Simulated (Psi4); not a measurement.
**C2H4O− (SMILES C[CH][O-]) at USVWN5/def2-TZVP**

Aim: the vertical ionisation energy of C2H4O− at USVWN5/def2-TZVP, from 2 runs. Input form: a Python script.

The results are computed with Psi4 1.11.

## Step 1: The system as given

The species is C2H4O− (7 atoms), typed as a doublet with charge -1. SMILES: `C[CH][O-]`. Geometry: relaxed at GFN2-xTB.

Bond lengths: C1–C2 1.519 Å, C2–O3 1.311 Å, C1–H4 1.115 Å, C1–H5 1.100 Å, C1–H6 1.093 Å, C2–H7 1.124 Å. Angles: C1–C2–O3 121.0°, C1–C2–H7 111.8°, O3–C2–H7 117.8°, C2–C1–H4 114.7°, C2–C1–H5 110.8°, C2–C1–H6 109.8°, H4–C1–H5 106.3°, H4–C1–H6 106.6°, H5–C1–H6 108.4°.

## Step 2: Energy and gradient at USVWN5/def2-TZVP

Input file c2h4o.py:

```python
import psi4

psi4.set_memory(1600000000)
psi4.set_num_threads(1)
psi4.set_output_file('c2h4o.out', False)

geom = psi4.geometry("""
-1 2
C
C 1 1.518616
O 2 1.311223 1 120.97849
H 1 1.114941 2 114.68056 3 -79.49273
H 1 1.099732 4 106.3208 2 122.75507
H 1 1.092902 5 108.41359 4 -114.30185
H 2 1.123663 3 117.76749 1 -143.64125
units angstrom
symmetry c1
no_reorient
no_com
""")

psi4.set_options({
    'basis': 'def2-TZVP',
    'reference': 'uks',
    'puream': True,
    'e_convergence': 1e-09,
    'd_convergence': 1e-08,
    'scf_type': 'pk',
    'dft_radial_points': 99,
    'dft_spherical_points': 590,
    'maxiter': 200,
})

e = psi4.gradient("scf", dft_functional={"name": "SVWN5", "x_functionals": {"LDA_X": {}}, "c_functionals": {"LDA_C_VWN": {}}}, molecule=geom)
print('gradient / Eh bohr^-1')
print(e.np.round(6))
```

Command:

```bash
$ python c2h4o.py
```

c2h4o.out, shortened:

```text
[...]
  Running in c1 symmetry.
[...]
  Nuclear repulsion =   67.269363911556752
[...]
  Multiplicity = 2
[...]
  Nalpha       = 13
  Nbeta        = 12
[...]
    Number of basis functions: 117
[...]
   @UKS iter   1:  -151.91744154910916    4.53189e-02   9.65944e-03 ADIIS/DIIS
[...]
   @UKS iter  14:  -152.57274133120944   -2.50111e-12   2.31887e-09 DIIS
[...]
   @S^2 Observed:                7.516622322E-01
[...]
    Orbital Energies [Eh]
    ---------------------
    Alpha Occupied:
       1A    -18.315389     2A     -9.575353     3A     -9.572589
       4A     -0.631470     5A     -0.443913     6A     -0.274741
       7A     -0.181702     8A     -0.167541     9A     -0.129733
      10A     -0.100244    11A     -0.051397    12A      0.042344
      13A      0.140371
    Alpha Virtual:
      14A      0.193354    15A      0.238946    16A      0.250370
      17A      0.267254    18A      0.309064    19A      0.323577
      20A      0.373285    21A      0.381353    22A      0.415319
      23A      0.448105    24A      0.475331    25A      0.535143
[...]
  @UKS Final Energy:  -152.57274133120944
   => Energetics <=
    Nuclear Repulsion Energy =             67.2693639115567521
    One-Electron Energy =                -347.6460782213422362
    Two-Electron Energy =                 147.5370126123560794
    DFT Exchange-Correlation Energy =     -19.7330396337800487
    Empirical Dispersion Energy =           0.0000000000000000
    VV10 Nonlocal Energy =                  0.0000000000000000
    Total Energy =                       -152.5727413312094427
[...]
 Multipole Moments:
 ------------------------------------------------------------------------------------
     Multipole            Electronic (a.u.)      Nuclear  (a.u.)        Total (a.u.)
 ------------------------------------------------------------------------------------
 L = 1.  Multiply by 2.5417464519 to convert [e a0] to [Debye]
 Dipole X            :         -0.4129816            0.4846119            0.0716303
 Dipole Y            :         -1.9284717            2.2616540            0.3331822
 Dipole Z            :          3.1721492           -3.9308264           -0.7586772
 Magnitude           :                                                    0.8317045
[...]
  -Total Gradient:
     Atom            X                  Y                   Z
    ------   -----------------  -----------------  -----------------
       1        0.002253425417    -0.003815582974    -0.019043594362
       2        0.001676096818     0.022140674228    -0.004745566270
       3       -0.000795885840    -0.019379124513     0.016188000925
       4       -0.008652739814     0.004319290945     0.005035229525
       5        0.000792261891    -0.004772942650     0.001752408861
       6        0.005023654871     0.006192768268     0.002221657715
       7       -0.000299234837    -0.004684852502    -0.001413767800
[...]
```

Standard output:

```text
gradient / Eh bohr^-1
[[ 0.002253 -0.003816 -0.019044]
 [ 0.001676  0.022141 -0.004746]
 [-0.000796 -0.019379  0.016188]
 [-0.008653  0.004319  0.005035]
 [ 0.000792 -0.004773  0.001752]
 [ 0.005024  0.006193  0.002222]
 [-0.000299 -0.004685 -0.001414]]
```

It took 71 s on 1 thread of Intel Xeon Platinum 8259CL at 2.50GHz (Skylake/Cascade Lake), shared host; peak memory 0.69 GiB.

## Step 3: Singlet neutral C2H4O: the energy at SVWN5/def2-TZVP

Input file run.py:

```python
import psi4

psi4.set_memory(1600000000)
psi4.set_num_threads(1)
psi4.core.set_output_file('output.dat', False)

mol = psi4.geometry("""
0 1
C     -0.489130     0.403130    -0.073660
C      0.800230    -0.385170     0.075770
O      1.108100    -0.966800     1.209890
H     -1.398900    -0.219570    -0.239960
H     -0.427090     1.093780    -0.927220
H     -0.671930     0.988150     0.831200
H      1.078710    -0.913510    -0.876030
units angstrom
symmetry c1
no_reorient
no_com
""")

psi4.set_options({
    'basis': 'def2-TZVP',
    'reference': 'rks',
    'puream': True,
    'e_convergence': 1e-09,
    'd_convergence': 1e-08,
    'scf_type': 'pk',
    'dft_radial_points': 99,
    'dft_spherical_points': 590,
})

E, wfn = psi4.energy("scf", dft_functional={"name": "SVWN5", "x_functionals": {"LDA_X": {}}, "c_functionals": {"LDA_C_VWN": {}}}, molecule=mol, return_wfn=True)
psi4.oeprop(wfn, "MAYER_INDICES", "DIPOLE", "LOWDIN_CHARGES", title="SCF")
print(f'scf energy: {E:.10f} Eh')
```

Command:

```bash
$ python run.py
```

output.dat, shortened:

```text
[...]
  Running in c1 symmetry.
[...]
  Nuclear repulsion =   67.269361817629758
[...]
  Multiplicity = 1
[...]
  Nalpha       = 12
  Nbeta        = 12
[...]
    Number of basis functions: 117
[...]
   @RKS iter   1:  -152.20343510569722   -2.40675e-01   7.67742e-03 DIIS/ADIIS
[...]
   @RKS iter  12:  -152.58418293244728   -4.00746e-12   5.80141e-09 DIIS
[...]
    Orbital Energies [Eh]
    ---------------------
    Doubly Occupied:
       1A    -18.620797     2A     -9.891497     3A     -9.802221
       4A     -0.916549     5A     -0.686186     6A     -0.532379
       7A     -0.428181     8A     -0.401429     9A     -0.387216
      10A     -0.351643    11A     -0.319980    12A     -0.222441
[...]
  @RKS Final Energy:  -152.58418293244728
   => Energetics <=
    Nuclear Repulsion Energy =             67.2693618176297576
    One-Electron Energy =                -341.3053405918891485
    Two-Electron Energy =                 140.8816405465913135
    DFT Exchange-Correlation Energy =     -19.4298447047792067
    Empirical Dispersion Energy =           0.0000000000000000
    VV10 Nonlocal Energy =                  0.0000000000000000
    Total Energy =                       -152.5841829324472769
[...]
 Multipole Moments:
 ------------------------------------------------------------------------------------
     Multipole            Electronic (a.u.)      Nuclear  (a.u.)        Total (a.u.)
 ------------------------------------------------------------------------------------
 L = 1.  Multiply by 2.5417464519 to convert [e a0] to [Debye]
 Dipole X            :        -18.1902711           17.5974887           -0.5927824
 Dipole Y            :         13.1236640          -12.6191942            0.5044698
 Dipole Z            :        -16.9412945           16.0244429           -0.9168516
 Magnitude           :                                                    1.2027043
[...]
```

The script printed:

```text
scf energy: -152.5841829324 Eh
```

Wall time 28 s (1 thread of Intel Xeon Platinum 8259CL at 2.50GHz (Skylake/Cascade Lake), shared host); peak memory 0.69 GiB.

## Step 4: Outcome

At USVWN5/def2-TZVP:

| quantity | value |
| --- | --- |
| doublet C2H4O−: total energy | -152.57274 Eh |
| doublet C2H4O−: HOMO energy (highest over α and β) | 3.82 eV |
| doublet C2H4O−: LUMO energy (lowest over α and β) | 4.80 eV |
| doublet C2H4O−: ⟨S²⟩ | 0.752 |
| doublet C2H4O−: largest force on an atom | 1.299 eV/Å |
| singlet neutral C2H4O: total energy | -152.58418 Eh |
| singlet neutral C2H4O: dipole moment | 3.06 D |
| singlet neutral C2H4O: HOMO energy | -6.05 eV |
| singlet neutral C2H4O: LUMO energy | -3.37 eV |
| singlet neutral C2H4O: HOMO–LUMO gap | 2.68 eV |
| vertical ionisation energy (to the singlet neutral) | -0.311 eV |

What this shows: The species is unbound against losing an electron at this level, by 0.31 eV (−7.2 kcal/mol); missing correlation or diffuse functions can give that sign where the real anion is bound. The largest force (doublet C2H4O−) is 1.30 eV/Å: the shape isn't a stationary point for this species at this level. The HOMO of this anion lies above zero, so its frontier levels hang on the basis. The HOMO (doublet C2H4O−) lies at positive energy, 3.82 eV, as semi-local functionals often give for anions: either the electron is unbound or self-interaction and a compact basis push the level up; values depend on the basis.
